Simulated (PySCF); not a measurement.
An unknown is described by computed data only.

Formula: C5H6.

* Polarisability: 72.2 au [PBE0/def2-SVPD]
* Rotational structure: rotational constants A, B, C: 29.925, 2.252, 2.121 GHz [GFN2-xTB]
* Triplet: lowest triplet excitation (Tamm–Dancoff): 2.70 eV [TDA PBE0/def2-SVPD]
* UV, first state: lowest singlet excitation: 4.23 eV (293 nm, f = 0.000) [TDDFT PBE0/def2-SVPD]
* Dipole: 0.76 D [PBE0/def2-SVPD]
* 13C NMR: chemical shifts (computed TMS as zero) by class: 185.3 (1 C), 177.6 (1 C), 118.4 (1 C), 97.1 (1 C), 24.2 (1 C) ppm [GIAO PBE0/pcSseg-1]
* UV, strongest line: among the 6 lowest singlet transitions: S2 at 5.33 eV (233 nm, f = 0.484) [TDDFT PBE0/def2-SVPD]
* 1H NMR: chemical shifts (computed TMS as zero) by class: 6.01 (1 H), 5.42 (2 H), 2.12 (3 H) ppm [GIAO PBE0/pcSseg-1]

Gas-phase values; electronic properties from PySCF, density fitting. Levels stand in brackets. Geometry: GFN2-xTB; no solvent, vibrations or thermal averaging. NMR classes are plain means over equivalent atoms (diastereotopic ones count apart unless rotation or inversion swaps them), as if these changed places fast.

Task: What is the compound? Reason from the data.

Result: Numbering: `[CH2:1]=[C:2]=[C:3]=[CH:4][CH3:5]`. Its formula, C5H6, gives 3 degrees of unsaturation: 0 rings and 3 π bonds in the structure found. 5 carbons fall into 5 classes; from least to most shielded: central carbon of cumulated double bonds [C2] (185.3 ppm), central carbon of cumulated double bonds [C3] (177.6 ppm), outer carbon of cumulated double bonds [C4] (118.4 ppm), outer carbon of cumulated double bonds [C1] (97.1 ppm), methyl carbon [C5] (24.2 ppm). Hydrogen classes from least to most shielded: 1 H on an outer carbon of cumulated double bonds, C4 (6.01 ppm), 2 H on an outer carbon of cumulated double bonds, C1 (5.42 ppm), 3 H on a methyl carbon, C5 (2.12 ppm). S1 is mainly HOMO−1→LUMO (weight 0.99); the largest Löwdin shares of the orbital it empties are 0.35 on a central carbon of cumulated double bonds, 0.34 on a central carbon of cumulated double bonds, 0.09 on an outer carbon of cumulated double bonds and 0.07 on an outer carbon of cumulated double bonds, of the orbital it fills 0.24 on each of 2 atoms of one kind (outer carbon of cumulated double bonds), 0.18 on a central carbon of cumulated double bonds and 0.16 on a central carbon of cumulated double bonds. The optimised geometry has point group Cs and is an asymmetric top. Structure: `C=C=C=CC` (1,2,3-pentatriene). Computed isomers that give other values at the same levels: `C=CC#CC` (rotational constant A: 34.219 GHz; this holds for the one conformer computed); `C=C=CC=C` (rotational constant A: 35.073 GHz; this holds for the one conformer computed); `C1=CCC=C1` (13C chemical shifts (computed TMS as zero) by class: 141.6 (2 C), 139.8 (2 C), 45.7 (1 C) ppm). The assignments are read from this structure; whether some other isomer fits the data as well wasn't checked.

Timing: 5 timed runs behind this (inputs of 11 atoms) needed 6.9 to 21 s of wall time each (median 12 s), on one thread (processor not recorded). Among them: PBE0/pcSseg-1 NMR shielding (2 runs), 6.9 to 18 s each; TDDFT PBE0/def2-SVPD, 21 s. Each time covers all that its run computed.
